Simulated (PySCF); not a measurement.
Choosing a molecule for a target property.

All species are isolated and taken at one optimised geometry (atoms past krypton carry core potentials, spin–orbit coupling is left out). Electronic properties by PySCF.

Dipoles, sizes and rotational constants follow the conformer. The torsions of the flexible species, by atom-mapped SMILES:
- `[CH2:1]=[CH:2][C@@H:3]1[CH2:4][C@H:5]1[CH3:6]`: C1–C2–C3–C4 85°
- `[N:1]#[C:2][c:3]1[cH:4][cH:5][n:6][n:7]1[CH:8]1[CH2:9][CH2:10]1`: N6–N7–C8–C9 29°
- `[CH2:1]=[CH:2]/[CH:3]=[CH:4]/[CH:5]=[CH2:6]`: C1–C2–C3–C4 180°, C3–C4–C5–C6 180°

**Question.** Wanted: HOMO energy between -6.8 eV and -6.4 eV (PBE0/def2-SVPD) and vertical ionisation energy below 9.1 eV (ΔSCF PBE0/def2-SVPD), at PBE0-D3(BJ)/def2-SVP geometries. Which candidate meets both?
A. `C[Si](C)(C#N)C#N`
B. `c1nn(c(c1)C#N)C1CC1`
C. `C=C[C@@H]1C[C@H]1C`
D. `C1CCC=CC=1`
E. `C=C1CCC1=C`

**Answer.** E. Computed values:
| species | HOMO energy | vertical ionisation energy |
| --- | --- | --- |
| C[Si](C)(C#N)C#N | -9.72 eV | 11.53 eV |
| c1nn(c(c1)C#N)C1CC1 | -7.54 eV | 9.27 eV |
| C=C[C@@H]1C[C@H]1C | -7.06 eV | 9.02 eV |
| C=C1CCC1=C | -6.56 eV | 8.44 eV |
| C1CCC=CC=1 | -6.15 eV | 8.10 eV |

**Question.** Wanted: HOMO–LUMO gap below 7 eV (PBE0/def2-SVPD) and electronic spatial extent ⟨r²⟩ about the centre of nuclear charge below 640 bohr² (PBE0/def2-SVPD), at PBE0-D3(BJ)/def2-SVP geometries. Which candidate meets both?
A. `C=C[C@@H]1C[C@H]1C`
B. `C=C/C=C/C=C`
C. `C#C[C@@H]1C[C@@H]1C`
D. `N#Cc1ccnn1C1CC1`
E. `C=C1CCC1=C`
F. `C[Si](C)(C#N)C#N`

**Answer.** E. Computed values:
| species | HOMO–LUMO gap | electronic spatial extent ⟨r²⟩ about the centre of nuclear charge |
| --- | --- | --- |
| C=C/C=C/C=C | 4.78 eV | 918 bohr² |
| C=C1CCC1=C | 5.43 eV | 571 bohr² |
| N#Cc1ccnn1C1CC1 | 6.24 eV | 1373 bohr² |
| C=C[C@@H]1C[C@H]1C | 7.30 eV | 681 bohr² |
| C#C[C@@H]1C[C@@H]1C | 7.77 eV | 603 bohr² |
| C[Si](C)(C#N)C#N | 8.48 eV | 979 bohr² |

**Question.** Wanted: static isotropic polarisability between 70 au and 90 au (PBE0/def2-SVPD) and lowest singlet excitation below 5.3 eV (TDDFT PBE0/def2-SVPD), at PBE0-D3(BJ)/def2-SVP geometries. Which candidate meets both?
A. `[Br][Hf+]1234([Br])([Br])<-[cH]5[cH]->1[cH]->2[cH-]->3[cH]->45`
B. `C=C1CCC1=C`
C. `C=C[C@@H]1C[C@H]1C`
D. `C[S][Sb]([S]C)[S]C`
E. `C1CC=CC=C1`
F. `C1(CC1)n1nccc1C#N`
G. `C[Si](C)(C#N)C#N`

**Answer.** B. Computed values:
```
                                                       species  static isotropic polarisability  lowest singlet excitation
                                                    C1CC=CC=C1                          69.1 au                    4.70 eV
                                            C=C[C@@H]1C[C@H]1C                          71.9 au                    6.61 eV
                                                    C=C1CCC1=C                          74.1 au                    5.13 eV
                                              C[Si](C)(C#N)C#N                          77.9 au                    6.80 eV
                                             C1(CC1)n1nccc1C#N                          98.1 au                    5.41 eV
                                            C[S][Sb]([S]C)[S]C                         148.3 au                    3.92 eV
[Br][Hf+]1234([Br])([Br])<-[cH]5[cH]->1[cH]->2[cH-]->3[cH]->45                         153.8 au                    4.46 eV
```

Timing: 9 timed runs behind this (TDDFT PBE0/def2-SVPD; inputs of 13 to 17 atoms) took 32 s to 11 min of wall time each (median 1.7 min), on one thread of various Arm Neoverse and Intel Xeon processors (where recorded). Some hosts were shared with other jobs.
